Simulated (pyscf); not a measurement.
# Routes from Cl–CH(Cl)–Cl (SMILES ClC(Cl)Cl) + SiH₃• (SMILES [SiH3])

Candidate steps break at most two bonds and form at most two. Each was searched with GFN2-xTB (tblite) first. PySCF, gas phase, ωB97X-D3(BJ)/def2-SVP geometries. Energies: ωB97M-D3(BJ)/def2-TZVP, kJ/mol, from the separated reactants, doublet surface; ΔG‡ with ideal gas, 1 atm, RRHO with modes under 100 cm⁻¹ raised to 100, one conformer, R ln 2 for chiral ones without a mode under 150 cm⁻¹.

```tsv
products	type	ΔE‡	ΔE	ΔG‡ 298 K	ΔG‡ 900 K	ν‡ (cm⁻¹)
Cl–C•(Cl)–Cl + SiH₄	hydrogen abstraction	54.4	+8.6	82.7	159.6	1493i
Cl• + H₃Si–CH(Cl)–Cl	substitution at C	129.8	-29.9	172.1	251.8	790i
```

Row 2: On the product side the descent ends in what is likely a three-electron adduct, which functionals tend to overbind, 21.9 kJ/mol under the separated species and 181.9 kJ/mol under the saddle at ωB97X-D3(BJ)/def2-TZVP. 

Plain bond fissions and candidates not yet searched are not listed, and one of them may be faster. Each barrier is that of the saddle found; lower ones may exist. Left out: orbital degeneracy and the spin-orbit lowering of Cl.
